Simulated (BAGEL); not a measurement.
**C3H4ClN (3-chloropropionitrile) at HF/3-21G (density fitting with qzvpp-jkfit)**

Aim: the energy change on altering one bond length of C3H4ClN (3-chloropropionitrile) at HF/3-21G (density fitting with qzvpp-jkfit), from 2 runs. 

Program for the calculation: BAGEL 1.2.2.

4 further runs of the same task are left out: 3 that didn't finish, 1 set aside as unsound or not needed.

### 1 Starting point

The species is C3H4ClN (9 atoms), meant as a singlet with charge 0. As SMILES, `N#CCCCl`. Geometry: relaxed at GFN2-xTB. This is one conformer, not always the lowest.

Bond lengths: N1–C2 1.142 Å, C2–C3 1.444 Å, C3–C4 1.526 Å, C4–Cl5 1.790 Å, C3–H6 1.095 Å, C3–H7 1.093 Å, C4–H8 1.090 Å, C4–H9 1.089 Å. Some angles: N1–C2–C3 179.5°, C2–C3–C4 111.5°, C3–C4–Cl5 110.5°, C2–C3–H6 108.4°, C2–C3–H7 108.6°, C4–C3–H6 109.3°, C4–C3–H7 110.2°, C3–C4–H8 111.3°, C3–C4–H9 110.7°, Cl5–C4–H8 107.1°.

### 2 The energy at HF/3-21G (density fitting with qzvpp-jkfit)

hf.json

```json
{ "bagel": [

{
  "title": "molecule",
  "basis": "3-21g",
  "df_basis": "qzvpp-jkfit",
  "angstrom": true,
  "geometry": [
    { "atom": "N", "xyz": [    0.678920,   -1.172900,   -2.196840 ] },
    { "atom": "C", "xyz": [    0.676850,   -0.645040,   -1.184380 ] },
    { "atom": "C", "xyz": [    0.671570,    0.012390,    0.101520 ] },
    { "atom": "C", "xyz": [   -0.748300,    0.200630,    0.627870 ] },
    { "atom": "Cl", "xyz": [   -1.655990,    1.341840,   -0.411030 ] },
    { "atom": "H", "xyz": [    1.240500,   -0.602830,    0.805660 ] },
    { "atom": "H", "xyz": [    1.168590,    0.980890,   -0.000830 ] },
    { "atom": "H", "xyz": [   -1.299020,   -0.740100,    0.626980 ] },
    { "atom": "H", "xyz": [   -0.733140,    0.625120,    1.631050 ] }
  ]
},
{
  "title": "hf"
},
{
  "title": "print",
  "file": "orbitals.molden",
  "orbitals": true
}

]}
```

On the command line:

```console
$ BAGEL_NUM_THREADS=1 BAGEL hf.json > hf.out
```

Standard output:

```text
* using 1 threads per process

  ===============================================================
  ===============================================================

  *** Geometry ***

  { "atom" : "N", "xyz" : [      1.282973,     -2.216460,     -4.151426 ] },
  { "atom" : "C", "xyz" : [      1.279061,     -1.218949,     -2.238154 ] },
  { "atom" : "C", "xyz" : [      1.269083,      0.023414,      0.191845 ] },
  { "atom" : "C", "xyz" : [     -1.414082,      0.379136,      1.186502 ] },
  { "atom" : "Cl", "xyz" : [     -3.129368,      2.535710,     -0.776734 ] },
  { "atom" : "H", "xyz" : [      2.344205,     -1.139184,      1.522477 ] },
  { "atom" : "H", "xyz" : [      2.208315,      1.853613,     -0.001568 ] },
  { "atom" : "H", "xyz" : [     -2.454792,     -1.398586,      1.184820 ] },
  { "atom" : "H", "xyz" : [     -1.385434,      1.181306,      3.082238 ] },

  Number of auxiliary basis functions:      502

  Since a DF basis is specified, we compute 2- and 3-index integrals:
    o Being stored without compression. Storage requirement is 0.013 GB

  Number of basis functions:       57
  Number of electrons      :       46

    * METHOD: MOLECULE                             0.20

  *** RHF ***

  === Nuclear Repulsion ===
   192.7898444401

      * DIIS with orbital gradients will be used.

  === RHF iteration (3-21g) ===
      0       -626.56006571          0.02260444           0.04
      1       -626.62916694          0.02021927           0.04
      2       -626.71738141          0.00213030           0.04
      3       -626.71947467          0.00062739           0.04
      4       -626.71965400          0.00017711           0.04
      5       -626.71967281          0.00005327           0.04
      6       -626.71967413          0.00001480           0.04
      7       -626.71967427          0.00000404           0.04
      8       -626.71967427          0.00000290           0.04
      9       -626.71967427          0.00000103           0.04
     10       -626.71967428          0.00000053           0.04
     11       -626.71967428          0.00000024           0.04
     12       -626.71967428          0.00000007           0.04
     13       -626.71967428          0.00000002           0.04
     14       -626.71967428          0.00000001           0.04
    * SCF iteration converged.

    * Permanent dipole moment:
           (   -0.467821,    -0.081677,    -1.811009) a.u.

    * METHOD: HF                                   0.73

    * METHOD: PRINT                                0.01

  ===============================================================
```

Wall time 1.1 s (1 thread of Arm Neoverse V1, shared host); peak memory 0.092 GiB.

### 3 The distorted shape

calc.json

```json
{ "bagel" : [

{
  "title" : "molecule",
  "basis" : "3-21g",
  "df_basis" : "qzvpp-jkfit",
  "angstrom" : true,
  "geometry" : [
    { "atom" : "N", "xyz" : [       0.666792,      -1.512484,      -2.999366 ] },
    { "atom" : "C", "xyz" : [       0.664722,      -0.984624,      -1.986906 ] },
    { "atom" : "C", "xyz" : [       0.659442,      -0.327194,      -0.701006 ] },
    { "atom" : "C", "xyz" : [      -0.760428,      -0.138954,      -0.174656 ] },
    { "atom" : "Cl", "xyz" : [      -1.668118,       1.002256,      -1.213556 ] },
    { "atom" : "H", "xyz" : [       1.228372,      -0.942414,       0.003134 ] },
    { "atom" : "H", "xyz" : [       1.156462,       0.641306,      -0.803356 ] },
    { "atom" : "H", "xyz" : [      -1.311148,      -1.079684,      -0.175546 ] },
    { "atom" : "H", "xyz" : [      -0.733140,       0.625120,       1.631050 ] }
  ]
},

{ "title" : "hf" },

{ "title" : "print", "file" : "orbitals.molden", "orbitals" : true }

]}
```

On the command line:

```console
$ BAGEL_NUM_THREADS=1 BAGEL calc.json > calc.out
```

Standard output:

```text
* using 1 threads per process

  ===============================================================
  ===============================================================

  *** Geometry ***

  { "atom" : "N", "xyz" : [      1.260054,     -2.858181,     -5.667980 ] },
  { "atom" : "C", "xyz" : [      1.256143,     -1.860670,     -3.754708 ] },
  { "atom" : "C", "xyz" : [      1.246165,     -0.618307,     -1.324709 ] },
  { "atom" : "C", "xyz" : [     -1.437001,     -0.262585,     -0.330052 ] },
  { "atom" : "Cl", "xyz" : [     -3.152286,      1.893989,     -2.293288 ] },
  { "atom" : "H", "xyz" : [      2.321287,     -1.780904,      0.005922 ] },
  { "atom" : "H", "xyz" : [      2.185396,      1.211893,     -1.518123 ] },
  { "atom" : "H", "xyz" : [     -2.477711,     -2.040307,     -0.331734 ] },
  { "atom" : "H", "xyz" : [     -1.385434,      1.181306,      3.082238 ] },

  Number of auxiliary basis functions:      502

  Since a DF basis is specified, we compute 2- and 3-index integrals:
    o Being stored without compression. Storage requirement is 0.013 GB

  Number of basis functions:       57
  Number of electrons      :       46

    * METHOD: MOLECULE                             0.20

  *** RHF ***

  === Nuclear Repulsion ===
   189.8152190801

      * DIIS with orbital gradients will be used.

  === RHF iteration (3-21g) ===
      0       -626.39959664          0.02294141           0.04
      1       -626.46932513          0.02096218           0.04
      2       -626.56550398          0.00229438           0.04
      3       -626.56832811          0.00067198           0.04
      4       -626.56857674          0.00020551           0.04
      5       -626.56860308          0.00008397           0.04
      6       -626.56860597          0.00002751           0.04
      7       -626.56860650          0.00000809           0.04
      8       -626.56860653          0.00000608           0.04
      9       -626.56860655          0.00000270           0.04
     10       -626.56860655          0.00000117           0.04
     11       -626.56860656          0.00000055           0.04
     12       -626.56860656          0.00000025           0.04
     13       -626.56860656          0.00000009           0.04
     14       -626.56860656          0.00000004           0.04
     15       -626.56860656          0.00000003           0.04
     16       -626.56860656          0.00000001           0.04
    * SCF iteration converged.

    * Permanent dipole moment:
           (   -0.451792,    -0.028909,    -1.456838) a.u.

    * METHOD: HF                                   0.83

    * METHOD: PRINT                                0.01

  ===============================================================
```

Wall time 1.2 s (1 thread of Arm Neoverse V1, shared host); peak memory 0.092 GiB.

### 4 Summary of results

Level: HF/3-21G (density fitting with qzvpp-jkfit).

| quantity | value |
| --- | --- |
| first shape: total energy | -626.71967 Eh |
| first shape: dipole moment | 4.76 D |
| first shape: HOMO energy | -12.23 eV |
| first shape: LUMO energy | 4.84 eV |
| first shape: HOMO–LUMO gap | 17.07 eV |
| distorted shape: total energy | -626.56861 Eh |
| distorted shape: dipole moment | 3.88 D |
| distorted shape: HOMO energy | -10.74 eV |
| distorted shape: LUMO energy | 1.22 eV |
| distorted shape: HOMO–LUMO gap | 11.96 eV |
| energy change with the C4–H9 bond stretched from 1.089 to 1.961 Å | 4.111 eV |

What this shows: With the C4–H9 bond stretched from 1.089 to 1.961 Å the energy rises by 4.11 eV (95 kcal/mol). The first shape isn't relaxed at this level, so the change isn't measured from a minimum. A restricted reference can't describe the breaking bond well at this length.
